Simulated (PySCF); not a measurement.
Input file for PySCF: R-MP2/6-31G* on BH3 (SMILES B), a point of a bond scan (R = 1.427 Å).

```python
from pyscf import gto, scf, dft, mp
from pyscf.data.elements import chemcore

mol = gto.M(
    atom='''
    B     0.00000000    0.00000000    0.00000000
    H    -0.15271530    1.41910026   -0.00173410
    H    -0.96039555   -0.70151079   -0.01499152
    H     1.08765831   -0.48107276    0.01643660
    ''',
    basis='6-31g*',
    cart=True,
    charge=0, spin=0, verbose=3, max_memory=1800)
mf = scf.RHF(mol)
mf.conv_tol = 1e-8
mf.max_cycle = 100
mf.kernel()
if not mf.converged:
    mf = mf.newton().run(mf.mo_coeff, mf.mo_occ)
pt = mp.MP2(mf, frozen=chemcore(mol)).run()
```

It printed:

```
converged SCF energy = -26.3708693915055
E(RMP2) = -26.4460095126842  E_corr = -0.0751401211787308
E(SCS-RMP2) = -26.4537262261334  E_corr = -0.0828568346279305
```

Self-consistency was reached.

Cost: roughly 0.16 core-seconds.
